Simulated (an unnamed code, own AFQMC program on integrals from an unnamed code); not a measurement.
Breaking Ga3–C2 in C3H10GaN, singlet

```tsv
atom	x (Å)	y (Å)	z (Å)
C	1.1463	-0.4262	1.8442
C	1.3218	0.2450	0.4838
Ga	-0.2917	0.2655	-0.6630
C	-1.7570	-1.0507	-0.6087
N	-0.4320	1.6146	-1.8791
H	2.0838	-0.4439	2.4256
H	0.8096	-1.4711	1.7461
H	0.3957	0.0906	2.4643
H	2.1138	-0.2681	-0.0918
H	1.6772	1.2830	0.6025
H	-2.2357	-1.0549	0.3837
H	-1.3745	-2.0686	-0.7861
H	-2.5302	-0.8377	-1.3617
H	0.2485	2.3556	-1.9958
H	-1.1974	1.7163	-2.5347
```

Products: CH₅GaN (doublet; CH3–Ga–NH2) and C₂H₅ (doublet; CH3–CH2), each relaxed with PBE0/def2-SVP like the molecule; electronic energies without zero-point terms. Determinants: RHF, UHF and UHF in that order.

Basis def2-SVP. Noble-gas cores (and the filled d shells of Ga–Kr and In–Xe) are frozen. AFQMC by an in-house program on the Cholesky factors that the unnamed code writes for its CCSD(T) run. The CISD trial takes its coefficients from CCSD amplitudes. Released means that phaseless walkers are propagated on without the constraint, phases kept. Error bars are statistical, one sigma. No spin–orbit coupling. The errors of all members are added in quadrature.

No full CI on the walks' own integrals is used here. The released AFQMC energy serves as the reference, which it does only where one determinant dominates, the energy is flat over the last release times and near the phaseless one (40 meV or 2 meV an electron, half that with transition metals). On small molecules, where full CI could be run and the noise was under 10 meV, such values lay within 10 meV of it in 19 cases of 20, a flattering rate, since the rule was set on those same cases; what remains of the bias isn't in the error bar. Each member takes its own surest rung, up to full CI.

The best estimate is CCSD(T) at the basis-set limit (CBS: def2-TZVPP and def2-QZVPP, with their diffuse functions for anions and beside diffuse sets, MP2 extrapolated, CCSD(T) minus MP2 from TZVPP) plus the step from CCSD(T) to AFQMC with the constraint released in def2-SVP. Rows without CBS are in def2-SVP, the functionals in def2-TZVP; B2PLYP and the wave-function rows carry a basis error of their own. Core correlation and relativity beyond core potentials are missing, and ± holds the sampling alone.

Cautions: inner d shell frozen; no relativity below Rb; no spin-orbit coupling; C₃H₁₀GaN (singlet): the released value is read at 0.90 1/Eh with a noise of 18 meV, more than in the cases checked (meV from the phaseless value at times in 1/Eh: -11 ± 17 at 0.21, 8 ± 13 at 0.42, 14 ± 18 at 0.63, 9 ± 18 at 0.90); CH₅GaN (doublet): the released value is read at 1.50 1/Eh (meV from the phaseless value at times in 1/Eh: -6 ± 4 at 0.24, -1 ± 4 at 0.51, -8 ± 4 at 0.99, -8 ± 7 at 1.50).

| level | bond energy (kJ/mol) |
| --- | --- |
| wB97M-V | 315.6 |
| PBE | 292.9 |
| MP2 | 310.0 |

**Question.** From these cheaper values, estimate the bond energy at the level of the best estimate.

**Answer.** 311.6 ± 1.9 kJ/mol (best estimate, highest rung released AFQMC).

| level | bond energy (kJ/mol) | error against the best estimate (kJ/mol) |
| --- | --- | --- |
| HF | 206.0 | -105.6 ± 1.9 |
| CCSD | 293.1 | -18.5 ± 1.9 |
| CCSD(T) | 299.2 | -12.4 ± 1.9 |
| HF/CBS | 197.7 | -113.9 ± 1.9 |
| MP2/CBS | 323.8 | 12.1 ± 1.9 |
| CCSD(T)/CBS | 312.0 | 0.4 ± 1.9 |
| r2SCAN | 283.8 | -27.8 ± 1.9 |
| PBE0 | 294.8 | -16.8 ± 1.9 |
| B3LYP | 279.6 | -32.0 ± 1.9 |
| B2PLYP | 294.1 | -17.5 ± 1.9 |
| surest rungs in def2-SVP | 298.8 ± 1.9 | -12.8 |

Correlation beyond CCSD(T) changes it by less than twice the noise. Going to the basis-set limit adds 12.8 kJ/mol at CCSD(T). The perturbative (T) step is worth +6.1 kJ/mol.

Best estimates are given only where the step beyond CCSD(T) is under 0.3 eV and no member's determinant is very poor (T1 over 0.05, or 0.07 for open shells, ⟨S²⟩ too high by 0.3, two states mixed), so the hardest cases are missing from such tables.

The functionals ran in a triple-zeta set and keep a basis error of their own, a few kJ/mol for each bond in atomization energies and more for double hybrids, so close places among them and the extrapolated levels can swap.

Each member of a difference takes its own highest rung, so a best estimate needn't equal the limit plus the step of one row. Released energies are given only where the last usable release times agree within the noise; a slower fall can still hide under it.

Run times, on AMD EPYC 7R13 (Zen 3): CCSD(T)/def2-SVP in the unnamed code (2 runs), 2 to 2.2 s each on one NVIDIA H100 GPU, with one thread; PBE/def2-SVP in the unnamed code (2 runs), 1.8 to 6 s each on one thread; PBE0/def2-SVP in the unnamed code (2 runs), 3.1 to 8 s each on one thread; B2PLYP/def2-SVP in the unnamed code (2 runs), 3.7 to 10 s each on one thread; wB97M-V/def2-SVP in the unnamed code (2 runs), 11 to 28 s each on one thread. The times give a sense of scale, and aren't a controlled comparison. The hosts and some GPUs were shared, so the times are rough. The unnamed code was a development build.
